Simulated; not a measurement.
Input file for the program: U-r2SCAN/cc-pVTZ on CH3 (SMILES [CH3]), 2S+1 = 2, a point of a bond scan (R = 3.453 Å).

Input:
```yaml
crystal:
  periodic: [false, false, false]
  atoms:
    - {symbol: C, position_ang: [-0.00000000, -0.00000000, -0.00000000]}
    - {symbol: H, position_ang: [3.42125386, -0.46587997, -0.00741869]}
    - {symbol: H, position_ang: [-0.66064567, -0.85310733, 0.00453146]}
    - {symbol: H, position_ang: [-0.40849616, 0.99869481, -0.00221313]}
basis:
  gaussian:
    orbitals: cc-pVTZ
hamiltonian:
  xc: {name: r2SCAN}
magnetization: {spin_polarized: true, initial_magnetization: 1}
```

The log:

```
WARN dft: RAYON_NUM_THREADS=1 ignored (pool sized by the plan → 1); use --threads N
Functional definition: r2SCAN
integrals: 0.01 GiB planned
344 factors; their error is unknown
mean field: 0.15 GiB planned
mean field evaluation 1: about -1062.9092 eV, gradient 3.6e1 eV
mean field evaluation 2: about -1047.2455 eV, gradient 5.5e1 eV
mean field evaluation 4: about -1067.0184 eV, gradient 2.1e1 eV
mean field evaluation 8: about -1078.7080 eV, gradient 2.4e0 eV
mean field evaluation 16: about -1078.7627 eV, gradient 1.3e-3 eV
mean field -1078.76267124 eV, -39.6437969566 hartree, gradient 7.9e-5 eV, S^2 1.743162; 1 other end points of the search recorded, 0 dependent functions left out
reference -1078.76268359 eV, -39.6437974103 hartree; 5, 4 occupied and 67, 68 virtual orbitals, 344 factors
Total energy: -1078.76268359 eV, -39.6437974103 hartree
```

The run converged. Its determinant has ⟨S²⟩ = 1.74, a mixture of spin states.

Cost: very roughly 1.6 core-seconds.
